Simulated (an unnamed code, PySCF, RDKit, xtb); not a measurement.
**CHO+: from the formula to a structure**

Only the formula CHO+ is given (charge +1). Aim: find the structure of lowest free energy at 298.15 K, then its properties.

The funnel: GFN2-xTB relaxations, single points with a density functional, relaxations at PBE-D3(BJ)/def2-SVP, harmonic vibrations, and a last energy at a higher level. All values are calculated.

6 further runs of the same task are left out: 6 set aside as unsound or not needed.

### 1 Possible bonding patterns

A program enumerates the bonding patterns with one Lewis structure each (two rings at most, one unusual centre or charged pair), with their diastereomers. O–O, O–halogen and N–halogen bonds and N–N–N chains are not drawn. That gives 1 candidate.

```tsv
label	SMILES	spin
c368	[CH+]=O	singlet
```

Candidates are built by distance geometry, with a force field where one applies, in up to four conformers (letters a to d). 2 starts with atoms placed at random are added, to find patterns that the rules miss.

### 2 Search with GFN2-xTB

All 3 starts are relaxed the same way. One of them, c049 (atoms placed at random), in full:

File start.xyz:

```xyz
3
c049
C     -0.620110    -0.725650    -0.523430
O     -0.153670     0.879390    -0.844860
H     -0.872400     0.071640     0.542960
```

Command:

```sh
$ xtb start.xyz --gfn 2 --opt --chrg 1
```

Output, shortened:

```text
* xtb version 6.7.1
[...]
          :  # basis functions                   9          :
[...]
          :  # electrons                        10          :
[...]
          :  Hamiltonian                  GFN2-xTB          :
[...]
          :  net charge                          1          :
          :  unpaired electrons                  0          :
[...]
   *** convergence criteria satisfied after 14 iterations ***
[...]
   *** GEOMETRY OPTIMIZATION CONVERGED AFTER 12 ITERATIONS ***
[...]
   *** convergence criteria satisfied after 3 iterations ***
[...]
         ::                     SUMMARY                     ::
         :::::::::::::::::::::::::::::::::::::::::::::::::::::
         :: total energy              -6.122119623796 Eh    ::
         :: gradient norm              0.000434078684 Eh/a0 ::
         :: HOMO-LUMO gap              7.204537588579 eV    ::
         ::.................................................::
         :: SCC energy                -6.229607708943 Eh    ::
         :: -> isotropic ES            0.188214724535 Eh    ::
         :: -> anisotropic ES         -0.020543632801 Eh    ::
         :: -> anisotropic XC          0.006472333086 Eh    ::
         :: -> dispersion             -0.000275018184 Eh    ::
         :: repulsion energy           0.107488085148 Eh    ::
         :: add. restraining           0.000000000000 Eh    ::
         :: total charge               1.000000000000 e     ::
         :::::::::::::::::::::::::::::::::::::::::::::::::::::
[...]
         5        2.0000           -0.8958421             -24.3771 (HOMO)
         6                         -0.6310802             -17.1726 (LUMO)
[...]
     #   Z          covCN         q      C6AA      α(0)
     1   6          1.779     0.334    23.792     7.885
     2   8          0.856     0.330    11.353     4.517
     3   1          0.924     0.337     0.610     1.221
[...]
     #   Z sym  total        # sym  WBO       # sym  WBO       # sym  WBO
 ---------------------------------------------------------------------------
     1   6      3.701 --     2      2.843     3      0.859
     2   8      2.871 --     1      2.843
     3   1      0.887 --     1      0.859
 ---------------------------------------------------------------------------
[...]
molecular dipole:
                 x           y           z       tot (Debye)
 q only:       -1.043       0.135      -0.508
   full:       -1.101       0.070      -0.396       2.979
molecular quadrupole (traceless):
[...]
          | TOTAL ENERGY               -6.122119623796 Eh   |
          | GRADIENT NORM               0.000434078684 Eh/α |
          | HOMO-LUMO GAP               7.204537588579 eV   |
           -------------------------------------------------
[...]
```

### 3 The minima found

3 of the 3 relaxations converged; 1 ended on a minimum already found. 2 distinct structures remain:

```tsv
label	start	SMILES after	spin	energy (kcal/mol)
c368a	drawn and random	[CH+]=O	singlet	0.0
c923	random	[C][OH] ‡	singlet	36.0
```

‡ marks the bonded skeleton alone, with all bonds drawn single: no Lewis structure was assigned that passes a check against the bond lengths.

### 4 Second filter: single points

A choice of the minima (the low ones first, few conformers of a pattern, up to a cap) and the lowest that fell apart get a single point at r2SCAN-D4/def2-SVP on the tight-binding geometry, and one at HF/STO-3G for comparison. The lowest singlets are also tried as triplets at the same geometry (label ending in t). The first, c368a:

File input.yaml:

```yaml
basis:
  gaussian: {orbitals: def2-SVP}
crystal:
  periodic: [false, false, false]
  atoms:
    - {symbol: C, position_ang: [-3.880981, 1.216891, 1.109480]}
    - {symbol: O, position_ang: [-3.546958, 0.178874, 1.089580]}
    - {symbol: H, position_ang: [-4.217256, 2.261316, 1.130541]}
total_charge: 1
magnetization: {spin_polarized: false, initial_magnetization: 0}
hamiltonian: {xc: {name: r2SCAN}, dispersion: d4}
scf: {lower_state_search: "off"}
```

Command:

```sh
$ dft run input.yaml --threads 1 --pin off --max-ram 2610MiB --events-out events.jsonl --progress --plain --runs-dir runs
```

Output:

```text
Warning: RAYON_NUM_THREADS=1 ignored (pool sized by the plan → 1); use --threads N
Functional definition: r2SCAN
  name "r2SCAN"
  parameter k0 = 0.174
  parameter k1 = 0.065
  parameter a1 = 4.9479
  exchange = r2scan_x(k0 = k0, k1 = k1, a1 = a1)
  correlation = r2scan_c
these checks for a lower state are left out or cut short: stability, starts, cluster_reference, orbital_swaps, neighbouring_geometries, increment
359 factors; their error is unknown
mean field evaluation 1: about -3075.6785 eV, gradient 7.5e1 eV
mean field evaluation 2: about -3024.2538 eV, gradient 1.6e2 eV
mean field evaluation 4: about -3085.5999 eV, gradient 4.8e0 eV
mean field evaluation 8: about -3085.6414 eV, gradient 5.0e-3 eV
mean field -3085.64143920 eV, -113.3952313678 hartree, gradient 2.2e-6 eV, S^2 0.000000; 0 other end points of the search recorded, 0 dependent functions left out
reference -3085.64144277 eV, -113.3952314989 hartree; 7, 7 occupied and 26, 26 virtual orbitals, 359 factors
Total energy: -3085.64387877 eV, -113.3953210202 hartree
Checks for a lower state left out: stability, starts, cluster_reference, orbital_swaps, neighbouring_geometries, increment
```

Run time: 0.97 s. Hardware: 1 thread of Arm Neoverse V2, shared host.

Relative energies in kcal/mol, each column from its lowest structure that stays in one piece:

```tsv
label	SMILES	spin	GFN2-xTB	HF/STO-3G	r2SCAN-D4/def2-SVP
c368a	[CH+]=O	singlet	0.0	0.0	0.0
c923	[C][OH] ‡	singlet	36.0	22.2	42.2
c923t	[C][OH] ‡	triplet	–	–	153.0
c368at	[CH+]=O	triplet	–	–	192.3
```

‡ marks the bonded skeleton alone, with all bonds drawn single: no Lewis structure was assigned that passes a check against the bond lengths.

### 5 Third filter: density-functional geometries

3 candidates are relaxed at PBE-D3(BJ)/def2-SVP (chosen among the lowest in one piece, with other spins of them). The first, c368a:

File calc.py:

```python
from pyscf import gto, dft
from pyscf.geomopt.geometric_solver import kernel as optimise

mol = gto.M(
    atom='''
C   -3.880981   1.216891   1.109480
O   -3.546958   0.178874   1.089580
H   -4.217256   2.261316   1.130541
''',
    max_memory=1860,
    basis='def2-svp',
    verbose=3,
    charge=1,
    spin=0,
)

mf = dft.RKS(mol, xc='pbe')
mf = mf.density_fit(auxbasis='def2-universal-jkfit')
mf.max_cycle = 100
mf.grids.level = 4
mf.conv_tol = 1e-10
mf.disp = 'd3bj'
converged, mol_eq = optimise(mf, maxsteps=100, convergence_set='GAU_TIGHT')
print('converged:', converged)
print(mol_eq.tostring())

mf.reset(mol_eq)
mol = mol_eq
mf.kernel()
if not mf.converged:
    mf = mf.newton().run(mf.mo_coeff, mf.mo_occ)
etot = mf.e_tot
print('Final energy', etot)
```

Command:

```sh
$ OMP_NUM_THREADS=1 python calc.py
```

Output:

```text
#|     Arguments passed to driver run_optimizer():      |#
convergence_set           GAU_TIGHT
maxiter                   100
----------------------------------------------------------
Custom engine selected.
Bonds will be generated from interatomic distances less than 1.20 times sum of covalent radii
9 internal coordinates being used (instead of 9 Cartesians)
Internal coordinate system (atoms numbered from 1):
Distance 1-2
Distance 1-3
LinearAngleX 2-1-3
LinearAngleY 2-1-3
Translation-X 1-3
Translation-Y 1-3
Translation-Z 1-3
Rotation-A 1-3
Rotation-B 1-3
Rotation-C 1-3
> ===== Optimization Info: ====
> Job type: Energy minimization
> Maximum number of optimization cycles: 100
> Initial / maximum trust radius (Angstrom): 0.100 / 0.300
> Convergence Criteria:
> Will converge when all 5 criteria are reached:
>  |Delta-E| < 1.00e-06
>  RMS-Grad  < 1.00e-05
>  Max-Grad  < 1.50e-05
>  RMS-Disp  < 4.00e-05
>  Max-Disp  < 6.00e-05
> === End Optimization Info ===

Geometry optimization cycle 1
Cartesian coordinates (Angstrom)
 Atom        New coordinates             dX        dY        dZ
   C  -3.880981   1.216891   1.109480    0.000000  0.000000  0.000000
   O  -3.546958   0.178874   1.089580    0.000000  0.000000  0.000000
   H  -4.217256   2.261316   1.130541    0.000000  0.000000 -0.000000

WARN: Mole.unit (angstrom) is changed to Bohr

converged SCF energy = -113.336366707303
--------------- DFRKS_Scanner gradients ---------------
         x                y                z
0 C     0.0208052596    -0.0646175571    -0.0013035440
1 O    -0.0248620386     0.0772419976     0.0015205381
2 H     0.0040569936    -0.0126224379    -0.0002158878
----------------------------------------------
cycle 1: E = -113.336366707  dE = -113.336  norm(grad) = 0.106642
Step    0 : Gradient = 6.157e-02/8.116e-02 (rms/max) Energy = -113.3363667073
Hessian Eigenvalues: 5.00000e-02 5.00000e-02 5.00000e-02 ... 1.60000e-01 3.39682e-01 1.86527e+00

Geometry optimization cycle 2
Cartesian coordinates (Angstrom)
 Atom        New coordinates             dX        dY        dZ
   C  -3.881253   1.217608   1.109663   -0.000272  0.000717  0.000183
   O  -3.540146   0.157693   1.089047    0.006812 -0.021181 -0.000533
   H  -4.223802   2.281717   1.130856   -0.006546  0.020401  0.000315
converged SCF energy = -113.338637305021
--------------- DFRKS_Scanner gradients ---------------
         x                y                z
0 C     0.0038603460    -0.0119751296    -0.0002668813
1 O    -0.0039844399     0.0123731935     0.0002581673
2 H     0.0001240445    -0.0003951974     0.0000092159
----------------------------------------------
cycle 2: E = -113.338637305  dE = -0.0022706  norm(grad) = 0.0180994
Step    1 : Displace = 1.784e-02/2.224e-02 (rms/max) Trust = 1.000e-01 (=) Grad = 1.045e-02/1.300e-02 (rms/max) E (change) = -113.3386373050 (-2.271e-03) Quality = 1.122
Hessian Eigenvalues: 5.00000e-02 5.00000e-02 5.00000e-02 ... 1.59999e-01 3.43704e-01 1.57854e+00

Geometry optimization cycle 3
Cartesian coordinates (Angstrom)
 Atom        New coordinates             dX        dY        dZ
   C  -3.881632   1.218694   1.109777   -0.000378  0.001086  0.000114
   O  -3.539178   0.154630   1.088925    0.000968 -0.003062 -0.000122
   H  -4.224390   2.283586   1.130846   -0.000588  0.001869 -0.000010
converged SCF energy = -113.338695894487
--------------- DFRKS_Scanner gradients ---------------
         x                y                z
0 C     0.0003474958    -0.0010711065    -0.0000346473
1 O    -0.0003616196     0.0011216016     0.0000290644
2 H     0.0000140269    -0.0000476965     0.0000059204
----------------------------------------------
cycle 3: E = -113.338695894  dE = -5.85895e-05  norm(grad) = 0.00163136
Step    2 : Displace = 2.273e-03/3.180e-03 (rms/max) Trust = 1.414e-01 (+) Grad = 9.419e-04/1.179e-03 (rms/max) E (change) = -113.3386958945 (-5.859e-05) Quality = 1.086
Hessian Eigenvalues: 4.99998e-02 5.00000e-02 5.00000e-02 ... 1.59999e-01 3.43263e-01 1.43714e+00

Geometry optimization cycle 4
Cartesian coordinates (Angstrom)
 Atom        New coordinates             dX        dY        dZ
   C  -3.881671   1.218764   1.109813   -0.000039  0.000070  0.000037
   O  -3.539087   0.154286   1.088891    0.000091 -0.000344 -0.000034
   H  -4.224439   2.283762   1.130831   -0.000049  0.000175 -0.000015
converged SCF energy = -113.338696392579
--------------- DFRKS_Scanner gradients ---------------
         x                y                z
0 C     0.0000070260    -0.0000176999    -0.0000060766
1 O    -0.0000064135     0.0000201404     0.0000034960
2 H    -0.0000007109     0.0000003395     0.0000029031
----------------------------------------------
cycle 4: E = -113.338696393  dE = -4.98092e-07  norm(grad) = 2.94553e-05
Step    3 : Displace = 2.347e-04/3.249e-04 (rms/max) Trust = 2.000e-01 (+) Grad = 1.701e-05/2.142e-05 (rms/max) E (change) = -113.3386963926 (-4.981e-07) Quality = 1.016
Hessian Eigenvalues: 4.99793e-02 5.00000e-02 5.00000e-02 ... 1.59999e-01 3.43263e-01 1.41387e+00

Geometry optimization cycle 5
Cartesian coordinates (Angstrom)
 Atom        New coordinates             dX        dY        dZ
   C  -3.881673   1.218735   1.109825   -0.000002 -0.000029  0.000011
   O  -3.539095   0.154248   1.088876   -0.000007 -0.000038 -0.000015
   H  -4.224426   2.283739   1.130824    0.000013 -0.000023 -0.000007
converged SCF energy = -113.33869639286
--------------- DFRKS_Scanner gradients ---------------
         x                y                z
0 C     0.0000003697     0.0000012722    -0.0000026956
1 O     0.0000001602     0.0000005693     0.0000016070
2 H    -0.0000006278     0.0000009360     0.0000014108
----------------------------------------------
cycle 5: E = -113.338696393  dE = -2.80039e-10  norm(grad) = 3.90058e-06
Step    4 : Displace = 1.125e-05/1.507e-05 (rms/max) Trust = 2.828e-01 (+) Grad = 2.252e-06/3.004e-06 (rms/max) E (change) = -113.3386963929 (-2.800e-10) Quality = 0.770
Hessian Eigenvalues: 4.99793e-02 5.00000e-02 5.00000e-02 ... 1.59999e-01 3.43263e-01 1.41387e+00
Converged! =D

converged: True
C          -3.88167259        1.21873523        1.10982455
O          -3.53909480        0.15424766        1.08887613
H          -4.22442601        2.28373868        1.13082398
converged SCF energy = -113.338696392835
Final energy -113.33869639283502
```

Energy change by step (eV): 0.0000, -0.0618, -0.0634, -0.0634, -0.0634.

After the run. Bond lengths: C1–O2 1.118 Å, C1–H3 1.119 Å. Angles: O2–C1–H3 180.0°.

### 6 Ranking at PBE-D3(BJ)/def2-SVP

```tsv
label	spin	r2SCAN-D4/def2-SVP (kcal/mol)	PBE-D3(BJ)/def2-SVP, relaxed (kcal/mol)
c368a	singlet	0.0	0.0
c923	singlet	42.2	40.4
c923t	triplet	153.0	129.6
```

c368a: Bond lengths: C1–O2 1.118 Å, C1–H3 1.119 Å. Angles: O2–C1–H3 180.0°.

c923: Bond lengths: C1–O2 1.170 Å, O2–H3 1.011 Å. Angles: C1–O2–H3 180.0°.

c923t: Bond lengths: C1–O2 1.232 Å, O2–H3 1.019 Å. Angles: C1–O2–H3 117.1°.

### 7 Harmonic analysis of the finalists

The lowest few in one piece go on as finalists. Harmonic vibrations at PBE-D3(BJ)/def2-SVP test each finalist and give the zero-point energy and the thermal terms. The first, c368a:

File input.yaml:

```yaml
crystal:
  periodic: [false, false, false]
  atoms:
    - {symbol: C, position_ang: [0.000000, 0.000000, -0.000182]}
    - {symbol: O, position_ang: [0.000000, 0.000000, -1.118633]}
    - {symbol: H, position_ang: [0.000000, 0.000000, 1.118815]}
basis:
  gaussian:
    orbitals: def2-SVP
total_charge: 1
hamiltonian:
  xc: pbe
  dispersion: d3bj
scf:
  lower_state_search: off
phonons: {}
```

Command:

```sh
$ dft run input.yaml --threads 1 --pin off --max-ram 2610MiB --events-out events.jsonl --progress --plain --runs-dir runs
```

Output, shortened:

```text
Warning: RAYON_NUM_THREADS=1 ignored (pool sized by the plan → 1); use --threads N
Functional definition: PBE
  name "PBE"
[...]
359 factors; their error is unknown
[...]
mean field -3084.08343151 eV, -113.3379756413 hartree, gradient 1.4e-6 eV, S^2 0.000000; 0 other end points of the search recorded, 0 dependent functions left out
[...]
reference -3084.08344584 eV, -113.3379761676 hartree; 7, 7 occupied and 26, 26 virtual orbitals, 359 factors
[...]
359 factors; their error is unknown
mean field -3084.08340957 eV, -113.3379748350 hartree, gradient 2.0e-7 eV, S^2 0.000000; 0 other end points of the search recorded, 0 dependent functions left out
[...]
reference -3084.08342390 eV, -113.3379753614 hartree; 7, 7 occupied and 26, 26 virtual orbitals, 359 factors
[...]
359 factors; their error is unknown
[...]
reference -3084.08334917 eV, -113.3379726154 hartree; 7, 7 occupied and 26, 26 virtual orbitals, 359 factors
[...]
359 factors; their error is unknown
mean field -3084.08333004 eV, -113.3379719123 hartree, gradient 4.4e-7 eV, S^2 0.000000; 0 other end points of the search recorded, 0 dependent functions left out
[...]
reference -3084.08334436 eV, -113.3379724384 hartree; 7, 7 occupied and 26, 26 virtual orbitals, 359 factors
Total energy: -3084.10238190 eV, -113.3386720550 hartree
Atom 0 at     0.000000     0.000000    -0.000182 Å, force     0.000000    -0.000000    -0.000083 eV/Å
Atom 1 at     0.000000     0.000000    -1.118633 Å, force     0.000000     0.000000    -0.000053 eV/Å
Atom 2 at     0.000000     0.000000     1.118815 Å, force    -0.000000     0.000000     0.000136 eV/Å
Dipole moment:    -0.000000    -0.000000     0.756452 e Å
Vibrations: 813.64 813.64 2200.65 3150.54 cm⁻¹, zero-point energy 0.432610 eV
Checks for a lower state left out: stability, starts, cluster_reference, orbital_swaps, neighbouring_geometries, increment
```

Run time: 3.6 s. Hardware: 1 thread of Arm Neoverse V2, shared host.

### 8 Thermal terms of the finalists

At 298.15 K and 1 atm, ideal gas, rigid rotor and harmonic oscillator:

```tsv
label	SMILES	spin	point group	lowest mode (cm⁻¹)	zero-point (kcal/mol)	G − E (kcal/mol)
c368a	[CH+]=O	singlet	C∞v	814	10.0	-2.2
c923	[C][OH] ‡	singlet	C∞v	426	8.7	-3.7
c923t	[C][OH] ‡	triplet	Cs	1117	8.4	-5.4
```

‡ marks the bonded skeleton alone, with all bonds drawn single: no Lewis structure was assigned that passes a check against the bond lengths.

### 9 Last filter: a higher level

Each finalist gets a single point at CCSD(T)/def2-TZVPP.

c368a, CCSD(T)/def2-TZVPP:

input.yaml, as its differences from that of step 7:

```diff
@@ -8,9 +8,6 @@
   gaussian:
-    orbitals: def2-SVP
+    orbitals: def2-TZVPP
 total_charge: 1
-hamiltonian:
-  xc: pbe
-  dispersion: d3bj
-scf:
-  lower_state_search: off
-phonons: {}
+correlation:
+  method: ccsd_t
+  frozen_orbitals: {H: 0, O: 1, C: 1}
```

Command:

```sh
$ dft run input.yaml --threads 1 --pin off --max-ram 2610MiB --events-out events.jsonl --progress --plain --runs-dir runs
```

Output, shortened:

```text
Warning: RAYON_NUM_THREADS=1 ignored (pool sized by the plan → 1); use --threads N
Functional definition: HF
  name "HF"
[...]
479 factors; integrals over basis functions are off by at most 1.3e-3 eV
[...]
mean field -3075.22092450 eV, -113.0122845156 hartree, gradient 1.1e-6 eV, S^2 0.000000; 0 other end points of the search recorded, 0 dependent functions left out
2 core orbitals not correlated: weight in the atoms' cores, before any rotation towards them, 1.000 or more for the frozen orbitals, at most 0.000 for the correlated occupied ones
reference -3075.22092450 eV, -113.0122845156 hartree; 5, 5 occupied and 69, 69 virtual orbitals, 479 factors
second order -9.93964953 eV of doubles, -0.00000000 eV of singles
cycle   1  -9.48172799 eV  change    4.6e-1 eV  update   1.0e-1
[...]
cycle   9  -9.94341545 eV  change   -4.8e-6 eV  update   6.1e-6
perturbative correction -0.47109961 eV, -0.0173125914 hartree
Total energy: -3085.63543955 eV, -113.3950108848 hartree
```

It took 0.74 s on 1 thread of Arm Neoverse V2, shared host.

### 10 c923 at CCSD(T)/def2-TZVPP

File input.yaml:

```yaml
crystal:
  periodic: [false, false, false]
  atoms:
    - symbol: C
      position_ang: [0.000000, 0.000000, -1.117320]
    - symbol: O
      position_ang: [0.000000, 0.000000, 0.052971]
    - symbol: H
      position_ang: [0.000000, 0.000000, 1.064349]
basis:
  gaussian: {orbitals: def2-TZVPP}
correlation: {method: ccsd_t, frozen_orbitals: {H: 0, O: 1, C: 1}}
total_charge: 1
magnetization: {spin_polarized: false, initial_magnetization: 0}
```

Command:

```sh
$ dft run input.yaml --threads 1 --pin off --max-ram 2610MiB --events-out events.jsonl --progress --plain --runs-dir runs
```

Output, shortened:

```text
Warning: RAYON_NUM_THREADS=1 ignored (pool sized by the plan → 1); use --threads N
[... 2 set-up lines as earlier in the session ...]
[...]
484 factors; integrals over basis functions are off by at most 1.3e-3 eV
[...]
mean field -3073.86605615 eV, -112.9624940224 hartree, gradient 9.5e-7 eV, S^2 0.000000; 0 other end points of the search recorded, 0 dependent functions left out
2 core orbitals not correlated: weight in the atoms' cores, before any rotation towards them, 1.000 or more for the frozen orbitals, at most 0.000 for the correlated occupied ones
reference -3073.86605615 eV, -112.9624940224 hartree; 5, 5 occupied and 69, 69 virtual orbitals, 484 factors
second order -9.27372136 eV of doubles, -0.00000000 eV of singles
cycle   1  -9.19811547 eV  change    7.6e-2 eV  update   9.2e-2
[...]
cycle   9  -9.60723983 eV  change    1.4e-6 eV  update   7.4e-6
perturbative correction -0.43389119 eV, -0.0159452073 hartree
Total energy: -3083.90718718 eV, -113.3314987813 hartree
```

Run time: 0.72 s. Hardware: 1 thread of Arm Neoverse V2, shared host.

### 11 The ranking

Energies in kcal/mol from c368a; G adds the thermal terms to the CCSD(T)/def2-TZVPP energy. The columns left of the relaxed level are at the tight-binding geometries.

```tsv
label	SMILES	spin	r2SCAN-D4/def2-SVP	PBE-D3(BJ)/def2-SVP	HF/def2-TZVPP	MP2/def2-TZVPP	CCSD(T)/def2-TZVPP	G	share at equilibrium	T1
c368a	[CH+]=O	singlet	0.0	0.0	0.0	0.0	0.0	0.0	100.0 %	0.020
c923	[C][OH] ‡	singlet	42.2	40.4	31.2	46.6	39.9	38.4	< 0.1 %	0.020
c923t	[C][OH] ‡	triplet	153.0	129.6	102.1	140.7	135.8	132.6	< 0.1 %	0.027
```

‡ marks the bonded skeleton alone, with all bonds drawn single: no Lewis structure was assigned that passes a check against the bond lengths.

Bond lengths: C1–O2 1.118 Å, C1–H3 1.119 Å. Angles: O2–C1–H3 180.0°.

```xyz
3

C     0.0000    0.0000   -0.0002
O     0.0000    0.0000   -1.1186
H     0.0000    0.0000    1.1188
```

(Part 1 of 2 ends here.)
